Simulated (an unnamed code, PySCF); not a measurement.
Dimer: H2S (SMILES S) (first 3 atoms) with H2S (SMILES S); geometry from B3LYP-D3(BJ)/def2-TZVP, rigid monomers moved along the line of their centres of mass till S1···H5 is 2.44 Å.
(charge 0, multiplicity 1):
```json
[
 {"atom": "S", "x (Å)": "-0.5316", "y (Å)": "-0.1702", "z (Å)": "-0.0467"},
 {"atom": "H", "x (Å)": "0.1357", "y (Å)": "0.9816", "z (Å)": "-0.2242"},
 {"atom": "H", "x (Å)": "0.5117", "y (Å)": "-0.9104", "z (Å)": "-0.4554"},
 {"atom": "S", "x (Å)": "0.9854", "y (Å)": "-0.4252", "z (Å)": "3.4054"},
 {"atom": "H", "x (Å)": "0.3316", "y (Å)": "-0.3335", "z (Å)": "2.2308"},
 {"atom": "H", "x (Å)": "-0.0951", "y (Å)": "-0.9030", "z (Å)": "4.0425"}
]
```

Interaction energies are E(AB) − E(A) − E(B) at the monomers' geometry in the complex; basis-set methods are counterpoise corrected.

Correlated levels freeze the cores. CBS: X⁻³ extrapolation of the correlation energy, Hartree–Fock from the larger set.

The values were computed with the unnamed code with Gaussian orbitals; PySCF for the dispersion terms. Values without a source in brackets are computed.

PBE/def2-TZVPPD gives -1.26 kcal/mol for the interaction energy.

**Question.** Predict the shift from PBE, with its sign, for: PBE-D3(BJ)/def2-TZVPPD, r2SCAN/def2-TZVPPD, B3LYP/def2-TZVPPD, wB97M-V/def2-TZVPPD, MP2/CBS(aug-cc-pV(T+d)Z, aug-cc-pV(Q+d)Z), MP2/CBS(aug-cc-pV(T+d)Z, aug-cc-pV(Q+d)Z) + ΔCCSD(T)/aug-cc-pV(T+d)Z.

**Answer.** PBE-D3(BJ)/def2-TZVPPD -0.93; r2SCAN/def2-TZVPPD 0.22; B3LYP/def2-TZVPPD 1.35; wB97M-V/def2-TZVPPD 0.55; MP2/CBS(aug-cc-pV(T+d)Z, aug-cc-pV(Q+d)Z) -0.13; MP2/CBS(aug-cc-pV(T+d)Z, aug-cc-pV(Q+d)Z) + ΔCCSD(T)/aug-cc-pV(T+d)Z 0.30 kcal/mol. 4 of 6 lie above PBE; the widest gap is to B3LYP/def2-TZVPPD.
